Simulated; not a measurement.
C3H6Cl2 can be A, `CC(C)(Cl)Cl`, or B, `CCC(Cl)Cl`.

Computed with an electronic-structure code on PBE0-D4/def2-TZVP structures; ΔE is electronic, products minus reactants. CCSD(T)/CBS is the MP2 limit (def2-TZVPP, def2-QZVPP) plus CCSD(T) − MP2 in def2-TZVPP, frozen cores. Functionals use def2-TZVPP. Each species was taken in one conformer, which may not be the lowest.

**Question.** Which is lower in electronic energy at CCSD(T)/CBS, and by how much? (Best estimate.)

**Answer.** The program gave: A, by 15.9 kJ/mol.

**Question.** Give E(B) − E(A) in kJ/mol with BLYP-D4, B2PLYP, PBE0-D4, r2SCAN-D4, MP2/def2-TZVPP, CCSD(T)/def2-SVP, HF/def2-TZVPP. (Best estimate.)

**Answer.** Computed: BLYP-D4 12.7, B2PLYP 13.5, PBE0-D4 12.1, r2SCAN-D4 15.6, MP2/def2-TZVPP 17.8, CCSD(T)/def2-SVP 17.2, HF/def2-TZVPP 10.9. None reverses the order clearly.

**Question.** Does the order hold for the free energy at 298.15 K (harmonic terms from PBE0-D4)? (Estimate.)

**Answer.** Computed: Yes: G(B) − G(A) = +15.2 kJ/mol, for one conformer each.

Largest T1 diagnostic: 0.009.

Leaving LDA and LC-ωPBE aside and taking each functional with its dispersion term where it has one, the values, not all of them listed here, spread over 3.8 kJ/mol, from HSE06-D4 to B97M-V. LDA lies +3.4 kJ/mol from PBE without D4. In def2-TZVPP, CCSD(T) changes the Hartree–Fock value by +4.3 kJ/mol (the triples alone add +1.3 kJ/mol) and MP2 changes it by +6.9 kJ/mol.

Wall-clock times of runs on species here (11 atoms): BLYP-D4/def2-TZVPP single point (2 runs), 2.1 to 2.5 s each; CCSD(T)/def2-SVP single point (2 runs), 4.7 to 5.5 s each; PBE0-D4/def2-TZVP relaxation (2 runs), 20 to 25 s each; CCSD(T)/def2-TZVPP single point (2 runs), 2.6 to 3.1 min each. They ran on 4 threads of Arm Neoverse V1. The hosts were shared with other jobs. The program was a development build.
